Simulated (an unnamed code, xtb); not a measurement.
**Ligand exchange: C4H10 + NaSH → C3H8S + CH3Na**

Species: C4H10 (isobutane) `CC(C)C`, singlet; NaSH `[Na][SH]`, singlet; C3H8S (2-propanethiol) `CC(C)S`, singlet; CH3Na `[CH3][Na]`, singlet. The partners trade CH3 for SH: C–CH3 and Na–SH bonds give way to C–SH and Na–CH3.

Shapes, held fixed at every level: PBE0-D4/def2-TZVP. Flexible molecules stand in one conformer, not always the lowest. Programs: unnamed code, xtb 6.7.1, xtb 6.7.1 later snapshot. The zero-point and thermal change to 298 K, harmonic and unscaled (PBE0-D4/def2-TZVP), is -8.2 kJ/mol.

Task: Estimate ΔH(298 K) of this reaction.

Result: The highest level, CCSD(T)/def2-TZVPP, gives ΔH(298 K) = +196.1 kJ/mol; the levels span +181.7 to +235.1. The column of differences is taken from that level and isn't an error. No measured value is set beside it here. Outer-core shells of Na are correlated, in sets that cover them unevenly. Core time is wall time times threads, on shared x86 and Arm servers, and rough.

```json
{"level": "GFN2-xTB", "kind": "semi-empirical", "ΔH(298 K) (kJ/mol)": "+235.1", "less CCSD(T)/def2-TZVPP": "+39.0", "core time (sum over the molecules)": "–"}
{"level": "HF/def2-TZVPP", "kind": "Hartree–Fock", "ΔH(298 K) (kJ/mol)": "+227.8", "less CCSD(T)/def2-TZVPP": "+31.7", "core time (sum over the molecules)": "–"}
{"level": "SPW92/def2-TZVPP", "kind": "LDA", "ΔH(298 K) (kJ/mol)": "+181.7", "less CCSD(T)/def2-TZVPP": "-14.4", "core time (sum over the molecules)": "8.4 s"}
{"level": "B3LYP-D4/def2-TZVPP", "kind": "global hybrid", "ΔH(298 K) (kJ/mol)": "+187.9", "less CCSD(T)/def2-TZVPP": "-8.2", "core time (sum over the molecules)": "24 s"}
{"level": "BHLYP-D4/def2-TZVPP", "kind": "global hybrid", "ΔH(298 K) (kJ/mol)": "+204.2", "less CCSD(T)/def2-TZVPP": "+8.1", "core time (sum over the molecules)": "17 s"}
{"level": "wB97X-V/def2-TZVPP", "kind": "range-separated hybrid", "ΔH(298 K) (kJ/mol)": "+200.4", "less CCSD(T)/def2-TZVPP": "+4.3", "core time (sum over the molecules)": "38 s"}
{"level": "CCSD(T)/def2-SVP", "kind": "coupled cluster or CI", "ΔH(298 K) (kJ/mol)": "+205.5", "less CCSD(T)/def2-TZVPP": "+9.4", "core time (sum over the molecules)": "19 s"}
{"level": "CCSD/def2-TZVPP", "kind": "coupled cluster or CI", "ΔH(298 K) (kJ/mol)": "+201.9", "less CCSD(T)/def2-TZVPP": "+5.8", "core time (sum over the molecules)": "–"}
{"level": "CCSD(T)/def2-TZVPP", "kind": "coupled cluster or CI", "ΔH(298 K) (kJ/mol)": "+196.1", "less CCSD(T)/def2-TZVPP": "0.0", "core time (sum over the molecules)": "6.5 min"}
```

Timing: wall time, on various AMD EPYC, Arm Neoverse and Intel Xeon processors (where recorded). For example: CCSD(T)/def2-SVP single point in the unnamed code (4 runs, 3 to 14 atoms), 0.3 to 2.4 s each on 2 to 4 threads; wB97X-V/def2-TZVPP single point in the unnamed code (4 runs, 3 to 14 atoms), 1.8 to 4.1 s each on 2 to 4 threads; PBE0-D4/def2-TZVP vibrational analysis in the unnamed code (4 runs, 3 to 14 atoms), 5.5 to 93 s each on 2 to 4 threads. The times give a sense of scale, and aren't a controlled comparison. Some hosts were shared, and the unnamed code was a development build.
